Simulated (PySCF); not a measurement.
## B–O bond dissociation enthalpy (kJ/mol), weakest such bond computed

Energies: M06-2X/def2-TZVP (PySCF, density fitting, integration grid level 3) on PBE0-D3(BJ)/def2-SVP structures. Enthalpies at 298.15 K use unscaled PBE0-D3(BJ)/def2-SVP harmonic frequencies.

```tsv
molecule	value	site or products
BOB (B2H4O)	545	BH2• + B[O]
COB(Cl)Cl (CH3BCl2O)	567	C[O] + Cl[B]Cl
boric acid, OB(O)O (BH3O3)	603	OH• + O[B]O
methylboronic acid, CB(O)O (CH5BO2)	617	C[B]O + OH•
```

Gas phase, one low conformer a species, no spin-orbit coupling; the best conformer of a species may have been missed, which can turn small differences round.

---

## C–H bond dissociation enthalpy (kJ/mol), weakest such bond computed

Computed at M06-2X/def2-TZVP // PBE0-D3(BJ)/def2-SVP with PySCF (density fitting, grid level 3). Enthalpies at 298.15 K use unscaled PBE0-D3(BJ)/def2-SVP harmonic frequencies.

```csv
molecule,value,site or products
CN(C)[SiH3] (C2H9NSi),380,[CH2]N(C)[SiH3] + H•
"propane, CCC (C3H8)",405,C[CH]C + H•
"borane,difluoromethyl, CB(F)F (CH3BF2)",407,[CH2]B(F)F + H•
CB(O)O (CH5BO2),408,[CH2]B(O)O + H•
"thiirane, C1CS1 (C2H4S)",424,[CH]1CS1 + H•
[CH3][GeH2][CH3] (C2H8Ge),425,[CH2][GeH2][CH3] + H•
```

Gas phase, one low conformer a species, no spin-orbit coupling; the best conformer of a species may have been missed, which can turn small differences round.

---

## C–H bond dissociation enthalpy (kJ/mol), weakest such bond computed

These are calculated values, ωB97X-D3(BJ)/def2-TZVP in PySCF (grid level 2) at geometries from PBE0-D3(BJ)/def2-SVP. Enthalpies at 298.15 K use unscaled GFN2-xTB harmonic frequencies. These were taken at the GFN2-xTB minima.

```
                         molecule  value           site or products
        C/N=C/[C@@H]1CO1 (C4H7NO)    363  [CH2]/N=C/[C@@H]1CO1 + H•
   isopropylamine, CC(C)N (C3H9N)    371              C[C](C)N + H•
N-ethylformamide, CCNC=O (C3H7NO)    386              CCN[C]=O + H•
              CCO[SiH3] (C2H8OSi)    390          C[CH]O[SiH3] + H•
           CCS(=O)(=O)O (C2H6O3S)    413       C[CH]S(=O)(=O)O + H•
```

Gas phase, one low conformer a species, no spin-orbit coupling; the best conformer of a species may have been missed, which can turn small differences round.

Cost: 14 timed runs behind this (inputs of 7 to 13 atoms) took 85 s to 22 min of wall time each (median 7.4 min), on one thread of various Arm Neoverse and Intel Xeon processors. The hosts were shared with other jobs.
